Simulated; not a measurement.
Reactions of C3H6O3 (`COC=C(O)O`).

Isolated molecules relaxed with PBE0-D4/def2-TZVP; ΔE leaves out vibrations. CCSD(T)/CBS adds triple-zeta CCSD(T) − MP2 to the extrapolated MP2 energy (def2 sets, frozen cores). This one scheme is used for every species, atoms too. Double bonds are as drawn, so ΔE can hold a change between cis and trans. Open shells (•) are unrestricted, without spin–orbit coupling. Spin–orbit coupling would lower the free atoms: a little for C, O. One conformer a species, not always the lowest.

| reaction | HF/CBS(def2) (kJ/mol) |
| --- | --- |
| `COC=C(O)O` + HCl → `CO/C=C(\O)Cl` + H₂O | 43 |
| `COC=C(O)O` + H–F → `OC(O)=CF` + CH₃OH | 16 |
| `COC=C(O)O` → `COC(O)C=O` | -42 |
| `COC=C(O)O` → `COCC(=O)O` | -111 |
| `COC=C(O)O` + H₂ → `CO/C=C/O` + H₂O | -62 |
| `COC=C(O)O` → `COC(=O)OC` | -153 |
| `COC=C(O)O` + HCl → `OC(O)=CCl` + CH₃OH | -7 |
| `COC=C(O)O` → 3 C• + 6 H• + 3 O• | 3325 |
| `COC=C(O)O` → `O=CCOCO` | -38 |
| `COC=C(O)O` → `C1OCOCO1` | -16 |

**Question.** Give the CCSD(T)/CBS values in the same order. (Best estimate.)

**Answer.** The program gave: 18, 35, -32, -97, -61, -124, -11, 4843, -25, -7 kJ/mol.

Largest T1 diagnostic: 0.014, for `COCC(=O)O`.

Wall times of runs on species here: PBE0-D4/def2-TZVP relaxation (15 runs), 0.15 to 48 s each. They ran on 2 to 4 threads of various AMD EPYC, Arm Neoverse and Intel Xeon processors (where recorded), plus one NVIDIA H100 GPU for one of the runs. Some shared hosts and GPUs; development build.
